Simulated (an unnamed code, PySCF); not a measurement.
Pair of molecules: H2O (SMILES O) (first 3 atoms) with C2H4 (SMILES C=C); geometry from B3LYP-D3(BJ)/def2-TZVP.
(charge 0, multiplicity 1):
```xyz
9

O      0.13675     0.07344    -0.50662
H     -0.67680     0.52213    -0.75764
H      0.11648     0.04018     0.45891
C     -0.31494    -0.58444     2.81457
C      0.31339     0.58295     2.86478
H     -1.39443    -0.65328     2.87639
H      0.22484    -1.51825     2.71352
H      1.39300     0.65216     2.80696
H     -0.22673     1.51626     2.96956
```

Monomers are frozen at their geometry in the pair; levels with a basis set take the counterpoise correction.

Cores are frozen in the correlated methods. CBS(a, b) extrapolates the correlation energy as X⁻³ and adds the Hartree–Fock energy of set b.

Run with the unnamed code (Gaussian orbitals); PySCF for the dispersion terms.

PBE/def2-TZVPPD gives -102.6 meV for the interaction energy.

### Question
How do the other levels lie against it? Give each less PBE: PBE-D3(BJ)/def2-TZVPPD, r2SCAN/def2-TZVPPD, B3LYP/def2-TZVPPD, wB97M-V/def2-TZVPPD, B2PLYP/def2-TZVPPD, MP2/CBS(aug-cc-pVTZ, aug-cc-pVQZ), MP2/CBS(aug-cc-pVTZ, aug-cc-pVQZ) + ΔCCSD(T)/aug-cc-pVDZ.

### Answer
PBE-D3(BJ)/def2-TZVPPD -33.6; r2SCAN/def2-TZVPPD -12.1; B3LYP/def2-TZVPPD 33.5; wB97M-V/def2-TZVPPD -8.5; B2PLYP/def2-TZVPPD 19.2; MP2/CBS(aug-cc-pVTZ, aug-cc-pVQZ) -12.4; MP2/CBS(aug-cc-pVTZ, aug-cc-pVQZ) + ΔCCSD(T)/aug-cc-pVDZ -3.4 meV. 2 of 7 lie above PBE; the widest gap is to PBE-D3(BJ)/def2-TZVPPD.

The unnamed code is a program for electronic structure.
